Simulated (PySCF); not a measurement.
Gas-phase reaction: SiH + 2 C3H8 + HCO → (CH3)3SiOH + C4H8 (1-butene)

Computed with PySCF and rigid-rotor harmonic-oscillator thermochemistry at 1 bar. † marks an energy on the PBE0/def2-TZVP geometry and frequencies; other levels use their own. CCSD(T) freezes the core. 6-31G* has spherical d functions here. Open shells (unrestricted): SiH (multiplicity 2), HCO (multiplicity 2); the rest are closed-shell singlets. Spin-orbit splitting is ignored; it lowers the true energy and changes the entropy of SiH. B3LYP is the form with VWN-RPA correlation. CCSD(T) isn't extrapolated to the basis-set limit.

BLYP/def2-TZVP† gives ΔH°(298 K) = -596 kJ.

Task: What do CCSD(T)/def2-SVP†, B3LYP/6-31G*, PBE0/def2-SVP† give?

Result: CCSD(T)/def2-SVP†: -580 kJ; B3LYP/6-31G*: -578 kJ; PBE0/def2-SVP†: -629 kJ. For scale, ΔH°(298 K) is -596 kJ at this level, -683 kJ at ωB97M-V/def2-TZVP†, and runs from -750 to -505 kJ over the 18 levels computed.
